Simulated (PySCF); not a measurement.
Computed spectra and the visible range. Vertical TDDFT excitations of isolated species (PySCF; the level stands beside each; core orbitals frozen in the response), one conformer each, no solvent. Relativistic effects are left out although some hold elements past zinc.

1. `C#C/C=N/C(F)=C/C=O`
2. `O=C1C=CC(=O)C1CC`
3. `C/C(=C\Cl)C(F)=C=O`
4. `c1c[n+](ccc1)[GaH2-][N]=C`
5. `CCC(=[Se])C`
6. `N#C/C=C\C#N`

Task: For which of them does the calculation put a singlet between 380 and 750 nm?

Result: 2, 3, 4 and 5.

1. (CAM-B3LYP/def2-SVPD on a GFN2-xTB geometry) 367 nm (f 0.000); 298 nm (f 0.000); 279 nm (f 1.010); 271 nm (f 0.000); 213 nm (f 0.028). No computed singlet lies in the visible range (380 to 750 nm); the lowest, at 367 nm, stands 0.11 eV above its violet end (3.26 eV); a Tamm–Dancoff triplet lies at 529 nm, without intensity as long as spin–orbit coupling is left out.
2. (PBE0/def2-SVPD on a GFN2-xTB geometry) 426 nm (f 0.000); 344 nm (f 0.000); 241 nm (f 0.001); 215 nm (f 0.217); 212 nm (f 0.002). S1 lies in the visible range (380 to 750 nm), at 426 nm, dark in the vertical dipole picture (f under 0.0005); light of that wavelength is violet, and its complementary colour is yellow-green; a Tamm–Dancoff triplet lies at 498 nm, without intensity as long as spin–orbit coupling is left out.
3. (wB97X-D/def2-SVPD on a GFN2-xTB geometry) 519 nm (f 0.000); 232 nm (f 0.000); 219 nm (f 0.626); 201 nm (f 0.005); 187 nm (f 0.001). S1 lies in the visible range (380 to 750 nm), at 519 nm, dark in the vertical dipole picture (f under 0.0005); light of that wavelength is green, and its complementary colour is purple; a Tamm–Dancoff triplet lies at 616 nm, without intensity as long as spin–orbit coupling is left out.
4. (B3LYP/def2-SVPD on a PBE0-D3(BJ)/def2-SVP geometry) 442 nm (f 0.000); 371 nm (f 0.000); 318 nm (f 0.000); 285 nm (f 0.034); 254 nm (f 0.008). S1 lies in the visible range (380 to 750 nm), at 442 nm, dark in the vertical dipole picture (f under 0.0005); light of that wavelength is blue, and its complementary colour is yellow; a Tamm–Dancoff triplet lies at 443 nm, without intensity as long as spin–orbit coupling is left out.
5. (CAM-B3LYP/def2-SVPD on a PBE0-D3(BJ)/def2-SVP geometry) 569 nm (f 0.000); 248 nm (f 0.256); 217 nm (f 0.001); 216 nm (f 0.099); 213 nm (f 0.000). S1 lies in the visible range (380 to 750 nm), at 569 nm, dark in the vertical dipole picture (f under 0.0005); light of that wavelength is yellow-green, and its complementary colour is violet.
6. (wB97X-D/def2-SVPD on a PBE0-D3(BJ)/def2-SVP geometry) 225 nm (f 0.364); 215 nm (f 0.000); 213 nm (f 0.000); 181 nm (f 0.000); 179 nm (f 0.034).

Wall-clock times: TDDFT PBE0/def2-SVPD (17 atoms), 51 s; TDDFT wB97X-D/def2-SVPD (2 runs, 8 to 12 atoms), 38 to 68 s each; TDDFT CAM-B3LYP/def2-SVPD (2 runs, 13 atoms), 62 to 91 s each; TDDFT B3LYP/def2-SVPD (18 atoms), 6.9 min. They ran on one thread of various AMD EPYC and Arm Neoverse processors (where recorded). This isn't a like-for-like benchmark. Some hosts were shared, so the times are rough.
